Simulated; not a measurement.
in.yaml

```yaml
crystal:
  periodic: [false, false, false]
  atoms:
    - {symbol: B, position_ang: [-1.286029, 0.000000, 0.000000]}
    - {symbol: H, position_ang: [-1.882762, 1.033571, 0.000000]}
    - {symbol: H, position_ang: [-1.882762, -1.033571, 0.000000]}
    - {symbol: H, position_ang: [-0.047029, 0.000000, 0.000000]}
    - {symbol: N, position_ang: [1.266971, 0.000000, 0.000000]}
basis:
  gaussian: {orbitals: cc-pVDZ}
magnetization: {spin_polarized: true, initial_magnetization: 3}
hamiltonian: {xc: {name: PBE}}
correlation: {method: rpa, electrons: outside_noble_gas}
```

```sh
$ dft run in.yaml --threads 1 --pin off --events-out ev --progress --plain --max-ram 2393MiB
```

The program prints:

```
397 factors; integrals over basis functions are off by at most 1.2e-3 eV
mean field evaluation 1: about -2203.8376 eV, gradient 1.2e1 eV
mean field evaluation 2: about -2203.8355 eV, gradient 1.2e1 eV
mean field evaluation 4: about -2204.9351 eV, gradient 3.5e0 eV
mean field evaluation 8: about -2205.0103 eV, gradient 2.8e-2 eV
mean field evaluation 16: about -2201.4555 eV, gradient 1.4e1 eV
mean field evaluation 32: about -2201.4555 eV, gradient 1.4e1 eV
mean field -2205.01035007 eV, -81.0326357555 hartree, gradient 6.7e-6 eV, S^2 3.753868; 3 other end points of the search recorded, 0 dependent functions left out
2 core orbitals not correlated: weight in the atoms' cores, before any rotation towards them, 1.000 or more for the frozen orbitals, at most 0.000 for the correlated occupied ones
reference -2195.83103826 eV, -80.6953022682 hartree; 7, 4 occupied and 34, 37 virtual orbitals, 397 factors
Total energy: -2205.92287687 eV, -81.0661704967 hartree
```

Ran on 1 thread of Arm Neoverse V2, shared host: 1.7 s wall, 0.16 GiB peak host memory.
